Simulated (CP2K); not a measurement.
**CH2Cl2 (dichloromethane) at AM1**

What is the vertical electron affinity of CH2Cl2 (dichloromethane) at AM1? 

The calculation is run with CP2K 2026.2.

2 further runs of the same task are left out: 2 set aside as unsound or not needed.

## (1) The molecule

CH2Cl2 has 5 atoms, charge 0, and is taken as a singlet. SMILES: `ClCCl`. The shape is that of a GFN2-xTB optimisation.

Bond lengths: Cl1–C2 1.772 Å, C2–Cl3 1.771 Å, C2–H4 1.088 Å, C2–H5 1.089 Å. Angles: Cl1–C2–Cl3 111.2°, Cl1–C2–H4 108.4°, Cl1–C2–H5 108.4°, Cl3–C2–H4 108.5°, Cl3–C2–H5 108.4°, H4–C2–H5 111.9°.

## (2) The energy at AM1

molecule.xyz reads:

```xyz
5

Cl     1.636150    -0.326440     0.255880
C     -0.109470    -0.089060     0.067360
Cl    -0.458740     1.289120    -0.987910
H     -0.531050    -0.985300    -0.383950
H     -0.536880     0.111690     1.048620
```

run.inp reads:

```
&GLOBAL
   PROJECT run
   RUN_TYPE ENERGY
   PRINT_LEVEL MEDIUM
&END GLOBAL
&FORCE_EVAL
   METHOD QS
   &DFT
      CHARGE 0
      MULTIPLICITY 1
      &QS
         METHOD AM1
         EPS_DEFAULT 1.0E-10
         &SE
            &COULOMB
               CUTOFF [angstrom] 50
               RC_RANGE [angstrom] 0
            &END COULOMB
            &EXCHANGE
               CUTOFF [angstrom] 50
               RC_RANGE [angstrom] 0
            &END EXCHANGE
         &END SE
      &END QS
      &POISSON
         PERIODIC NONE
         POISSON_SOLVER ANALYTIC
      &END POISSON
      &SCF
         SCF_GUESS ATOMIC
         EPS_SCF 1.0E-07
         MAX_SCF 100
         &DIAGONALIZATION
            ALGORITHM STANDARD
         &END DIAGONALIZATION
         &MIXING
            METHOD DIRECT_P_MIXING
            ALPHA 0.4
         &END MIXING
      &END SCF
      ! extra output
      &PRINT
         &MOMENTS
            PERIODIC F
            REFERENCE COM
            MAX_MOMENT 1
         &END MOMENTS
         &MO ON
            ENERGIES T
            OCCUPATION_NUMBERS T
            NDIGITS 6
            &EACH
               QS_SCF 0
            &END EACH
            ADD_LAST NUMERIC
         &END MO
         &HIRSHFELD OFF
         &END HIRSHFELD
      &END PRINT
   &END DFT
   ! atoms, cell and kinds
   &SUBSYS
      &CELL
         ABC [angstrom] 18.2 18.3 18
         PERIODIC NONE
      &END CELL
      &TOPOLOGY
         COORD_FILE_NAME molecule.xyz
         COORD_FILE_FORMAT XYZ
         &CENTER_COORDINATES
         &END CENTER_COORDINATES
      &END TOPOLOGY
   &END SUBSYS
&END FORCE_EVAL
```

Run with:

```bash
$ OMP_NUM_THREADS=1 cp2k.psmp -i run.inp > run.out 2>&1
```

What it wrote, cut to the lines that bear on the results:

```text
CP2K| version string:                                       CP2K version 2026.2
[...]
 GLOBAL| Method name                                                        CP2K
[...]
 GLOBAL| Run type                                                         ENERGY
[...]
                             - Atoms:                                          5
[...]
                             - Spherical basis functions:                     14
[...]
 Number of electrons:                                                         20
[...]
     1 P_Mix/Diag. 0.40E+00    0.0     0.72397997       -30.2751258964 -3.03E+01
[...]
    20 DIIS/Diag.  0.47E-07    0.0     0.00000005       -33.2040566184 -2.84E-14
  *** SCF run converged in    20 steps ***
  Core-core repulsion energy [eV]:                            873.14061115422464
  Core Hamiltonian energy [eV]:                             -1465.30511239840916
  Two-electron integral energy [eV]:                         -622.72765798556509
  Electronic energy [eV]:                                   -1776.66894139119154
  Total energy [eV]:                                         -903.52833023696701
  Atomic reference energy [eV]:                               902.44896451107979
  Heat of formation [kcal/mol]:                               -24.89076692202519
[...]
 SE_DIPOLE| Moment [Debye]          1.12682245       0.91594091      -0.69648893
 SE_DIPOLE| Derivative [a.u.]       0.00000000       0.00000000       0.00000000
 ENERGY| Total FORCE_EVAL ( QS ) energy [hartree]            -33.204056618357960
[...]
```

Run time: 0.26 s. Hardware: 1 thread of Arm Neoverse V1, shared host.

## (3) The doublet anion, same level

molecule.xyz is that of step 2.

calc.inp reads:

```
&GLOBAL
   PROJECT calc
   RUN_TYPE ENERGY
   PRINT_LEVEL MEDIUM
&END

&FORCE_EVAL
   METHOD QUICKSTEP
   &DFT
      CHARGE -1
      MULTIPLICITY 2
      UKS T
      &QS
         METHOD AM1
         EPS_DEFAULT 1.0E-10
         &SE
            &COULOMB
               CUTOFF [angstrom] 50
               RC_RANGE [angstrom] 0
            &END
            &EXCHANGE
               CUTOFF [angstrom] 50
               RC_RANGE [angstrom] 0
            &END
         &END
      &END
      &POISSON
         PERIODIC NONE
         POISSON_SOLVER ANALYTIC
      &END
      &SCF
         SCF_GUESS ATOMIC
         EPS_SCF 1.0E-07
         MAX_SCF 50
         &OT
            MINIMIZER CG
            PRECONDITIONER FULL_ALL
         &END
         &OUTER_SCF
            EPS_SCF 1.0E-07
            MAX_SCF 10
         &END
      &END
      &PRINT
         &MOMENTS
            PERIODIC F
            REFERENCE COM
            MAX_MOMENT 1
         &END
         &MO_CUBES
            NLUMO 1
            NHOMO -1
            WRITE_CUBE F
         &END
         &HIRSHFELD OFF
         &END
      &END
   &END
   &SUBSYS
      &CELL
         ABC 18.2 18.3 18
         PERIODIC NONE
      &END
      &TOPOLOGY
         COORD_FILE_NAME molecule.xyz
         COORD_FILE_FORMAT XYZ
         &CENTER_COORDINATES
         &END
      &END
   &END
&END
```

Run with:

```bash
$ OMP_NUM_THREADS=1 cp2k.psmp -i calc.inp -o calc.out
```

What it wrote, cut to the lines that bear on the results:

```text
CP2K| version string:                                       CP2K version 2026.2
[...]
 GLOBAL| Method name                                                        CP2K
[...]
 GLOBAL| Run type                                                         ENERGY
[...]
                             - Atoms:                                          5
[...]
                             - Spherical basis functions:                     14
[...]
 Number of electrons:                                                         11
[...]
     1 OT CG       0.15E+00    0.0     0.16889801       -31.2238277903 -3.12E+01
[...]
    16 OT CG       0.94E+00    0.0     0.00000006       -33.2025421776 -4.73E-12
  *** SCF run converged in    16 steps ***
  Core-core repulsion energy [eV]:                            873.14061115422464
  Core Hamiltonian energy [eV]:                             -1519.09961996100219
  Two-electron integral energy [eV]:                         -515.05622280355135
  Electronic energy [eV]:                                   -1776.62773136277792
  Total energy [eV]:                                         -903.48712020855339
  Atomic reference energy [eV]:                               902.44896451107979
  Heat of formation [kcal/mol]:                               -23.94044101534386
[...]
 SE_DIPOLE| Moment [Debye]          0.82206265       0.65078186      -0.49453497
 SE_DIPOLE| Derivative [a.u.]       0.00000000       0.00000000       0.00000000
 *** WARNING in qs_scf_post_se.F:140 :: Printing of MO cube files not ***
 *** implemented for Semi-Empirical method.                           ***
 ENERGY| Total FORCE_EVAL ( QS ) energy [hartree]            -33.202542177613935
[...]
```

Run time: 1.5 s. Hardware: 1 thread of Arm Neoverse V1, shared host.

## (4) Summary of results

Level: AM1.

```
                                         quantity           value
                     singlet CH2Cl2: total energy    -33.20406 Eh
                    singlet CH2Cl2: dipole moment          1.61 D
                      singlet CH2Cl2: HOMO energy       -11.51 eV
                singlet CH2Cl2: heat of formation  -24.9 kcal/mol
                      doublet anion: total energy    -33.20254 Eh
                 doublet anion: heat of formation  -23.9 kcal/mol
vertical electron affinity (to the doublet anion)       -0.041 eV
```

**Reading.** The anion lies 0.04 eV (4.0 kJ/mol) above the neutral: the electron isn't bound at this level.
